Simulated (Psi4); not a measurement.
# H3NO (SMILES NO): PBE/cc-pV5Z (density fitting, sweep point 4)

Aim: the vertical ionisation energy of H3NO at PBE/cc-pV5Z (density fitting, sweep point 4), from 2 runs. 

The calculation is run with Psi4 1.11.

## 1. The molecule

H3NO: 5 atoms, total charge 0, spin state singlet. SMILES: `NO`. Geometry: relaxed at PBE0-D4/def2-TZVP. This is one conformer, not always the lowest.

Bond lengths: N1–O2 1.422 Å, N1–H3 1.016 Å, N1–H4 1.016 Å, O2–H5 0.960 Å. Angles: N1–O2–H5 102.8°, O2–N1–H3 104.5°, O2–N1–H4 104.5°, H3–N1–H4 106.0°.

## 2. A single-point energy at PBE/cc-pV5Z (density fitting, sweep point 4)

h3no.py

```python
import psi4

psi4.set_memory('1600 MB')
psi4.set_num_threads(1)
psi4.set_output_file('run.log', False)

m = psi4.geometry("""
0 1
N     -0.165120    -0.361290    -0.321170
O      0.364460     0.666040     0.508060
H     -0.162690    -1.190020     0.266770
H     -1.141650    -0.109840    -0.446210
H      1.105010     0.995100    -0.007440
units angstrom
symmetry c1
""")

psi4.set_options(dict(basis='cc-pV5Z', puream=True, scf_type='df', dft_radial_points=99, dft_spherical_points=590))

e_tot = psi4.energy('pbe')
print(f'total energy {e_tot:.8f} hartree = {e_tot * 27.211386:.5f} eV')
```

Run with:

```bash
$ python h3no.py
```

run.log:

```text
[...]
  Running in c1 symmetry.
[...]
  Nuclear repulsion =   39.593666393662183
[...]
  Multiplicity = 1
[...]
  Nalpha       = 9
  Nbeta        = 9
[...]
    Number of basis functions: 347
[...]
   @DF-RKS iter   1:  -131.38758416605350   -1.50329e-01   2.31885e-03 DIIS/ADIIS
[...]
   @DF-RKS iter   8:  -131.64444479406146   -3.65998e-08   3.36585e-07 DIIS
[...]
    Orbital Energies [Eh]
    ---------------------
    Doubly Occupied:
       1A    -18.774643     2A    -14.018682     3A     -0.977593
       4A     -0.733699     5A     -0.458574     6A     -0.453934
       7A     -0.391251     8A     -0.246373     9A     -0.217874
[...]
  @DF-RKS Final Energy:  -131.64444479406146
   => Energetics <=
    Nuclear Repulsion Energy =             39.5936663936621827
    One-Electron Energy =                -258.1899013357101467
    Two-Electron Energy =                 103.3949498853282876
    DFT Exchange-Correlation Energy =     -16.4431597373417659
    Empirical Dispersion Energy =           0.0000000000000000
    VV10 Nonlocal Energy =                  0.0000000000000000
    Total Energy =                       -131.6444447940614566
[...]
 Multipole Moments:
 ------------------------------------------------------------------------------------
     Multipole            Electronic (a.u.)      Nuclear  (a.u.)        Total (a.u.)
 ------------------------------------------------------------------------------------
 L = 1.  Multiply by 2.5417464519 to convert [e a0] to [Debye]
 Dipole X            :          0.3657263           -0.4672831           -0.1015568
 Dipole Y            :          0.5808109           -0.7320415           -0.1512307
 Dipole Z            :          0.3770587           -0.4650567           -0.0879980
 Magnitude           :                                                    0.2023071
[...]
```

The script printed:

```text
total energy -131.64444479 hartree = -3582.22780 eV
```

Wall time 61 s (1 thread of AMD EPYC 7R43 (Zen 3), shared host); peak memory 1.3 GiB.

## 3. The doublet cation at the same level

h3no.py

```python
import psi4

psi4.set_memory(1600000000)
psi4.set_num_threads(1)
psi4.core.set_output_file('run.log', False)

molecule = psi4.geometry("""
1 2
N     -0.165120    -0.361290    -0.321170
O      0.364460     0.666040     0.508060
H     -0.162690    -1.190020     0.266770
H     -1.141650    -0.109840    -0.446210
H      1.105010     0.995100    -0.007440
symmetry c1
""")

psi4.set_options({
    'basis': 'cc-pV5Z',
    'reference': 'uks',
    'puream': True,
    'scf_type': 'df',
    'dft_radial_points': 99,
    'dft_spherical_points': 590,
    'maxiter': 100,
})

e_tot, wfn = psi4.energy('pbe', return_wfn=True)
print(f'total energy {e_tot:.8f} hartree = {e_tot * 27.211386:.5f} eV')
for k, v in sorted(psi4.core.scalar_variables().items()):
    print(f'{k:45s} {v:18.10f}')
```

Run with:

```bash
$ python h3no.py
```

run.log:

```text
[...]
  Running in c1 symmetry.
[...]
  Nuclear repulsion =   39.593666393662183
[...]
  Multiplicity = 2
[...]
  Nalpha       = 9
  Nbeta        = 8
[...]
    Number of basis functions: 347
[...]
   @DF-UKS iter   1:  -131.19451724604244    4.27381e-02   1.28928e-03 DIIS/ADIIS
[...]
   @DF-UKS iter   9:  -131.26171929804141   -3.75205e-07   5.18691e-07 DIIS
[...]
   @S^2 Observed:                7.524819960E-01
[...]
    Orbital Energies [Eh]
    ---------------------
    Alpha Occupied:
       1A    -19.130338     2A    -14.446257     3A     -1.331672
       4A     -1.100639     5A     -0.812026     6A     -0.808110
       7A     -0.761824     8A     -0.626531     9A     -0.574031
    Alpha Virtual:
      10A     -0.297165    11A     -0.241534    12A     -0.194098
      13A     -0.182625    14A     -0.083225    15A     -0.075216
      16A     -0.051644    17A     -0.021435    18A     -0.005109
      19A      0.036983    20A      0.063613    21A      0.065218
      22A      0.073797    23A      0.133910    24A      0.158286
      25A      0.188946    26A      0.228759    27A      0.241563
[...]
  @DF-UKS Final Energy:  -131.26171929804141
   => Energetics <=
    Nuclear Repulsion Energy =             39.5936663936621827
    One-Electron Energy =                -251.7940878965251841
    Two-Electron Energy =                  97.0310516225319759
    DFT Exchange-Correlation Energy =     -16.0923494177103734
    Empirical Dispersion Energy =           0.0000000000000000
    VV10 Nonlocal Energy =                  0.0000000000000000
    Total Energy =                       -131.2617192980414131
[...]
 Multipole Moments:
 ------------------------------------------------------------------------------------
     Multipole            Electronic (a.u.)      Nuclear  (a.u.)        Total (a.u.)
 ------------------------------------------------------------------------------------
 L = 1.  Multiply by 2.5417464519 to convert [e a0] to [Debye]
 Dipole X            :          0.2031496           -0.4672831           -0.2641335
 Dipole Y            :          0.1525633           -0.7320415           -0.5794782
 Dipole Z            :         -0.0469017           -0.4650567           -0.5119584
 Magnitude           :                                                    0.8171064
[...]
```

Standard output:

```text
total energy -131.26171930 hartree = -3571.81331 eV
CURRENT ENERGY                                   -131.2617192980
CURRENT REFERENCE ENERGY                         -131.2617192980
DD SOLVATION ENERGY                                 0.0000000000
DFT FUNCTIONAL TOTAL ENERGY                      -131.2617192980
DFT TOTAL ENERGY                                 -131.2617192980
DFT VV10 ENERGY                                     0.0000000000
DFT XC ENERGY                                     -16.0923494177
GRID ELECTRONS ALPHA                                9.0000000115
GRID ELECTRONS BETA                                 8.0000000070
GRID ELECTRONS TOTAL                               17.0000000185
NUCLEAR REPULSION ENERGY                           39.5936663937
ONE-ELECTRON ENERGY                              -251.7940878965
PCM POLARIZATION ENERGY                             0.0000000000
PE ENERGY                                           0.0000000000
SCF ITERATION ENERGY                             -131.2617192980
SCF ITERATIONS                                      9.0000000000
SCF TOTAL ENERGY                                 -131.2617192980
TWO-ELECTRON ENERGY                                97.0310516225
XC GRID RADIAL POINTS                              99.0000000000
XC GRID SPHERICAL POINTS                          590.0000000000
XC GRID TOTAL POINTS                           282160.0000000000
```

It took 2 min on 1 thread of AMD EPYC 7R43 (Zen 3), shared host; peak memory 1.3 GiB.

## 4. Summary of results

Level: PBE/cc-pV5Z (density fitting, sweep point 4).

```
                                          quantity          value
                        singlet H3NO: total energy  -131.64444 Eh
                       singlet H3NO: dipole moment         0.51 D
                         singlet H3NO: HOMO energy       -5.93 eV
                         singlet H3NO: LUMO energy       -0.13 eV
                       singlet H3NO: HOMO–LUMO gap        5.80 eV
                      doublet cation: total energy  -131.26172 Eh
doublet cation: HOMO energy (highest over α and β)      -15.45 eV
 doublet cation: LUMO energy (lowest over α and β)      -14.88 eV
                              doublet cation: ⟨S²⟩          0.752
vertical ionisation energy (to the doublet cation)      10.414 eV
```

Removing an electron at fixed nuclei costs 10.41 eV (1005 kJ/mol). −ε(HOMO) before ionisation, 5.93 eV, is 4.49 eV below this ionisation energy.
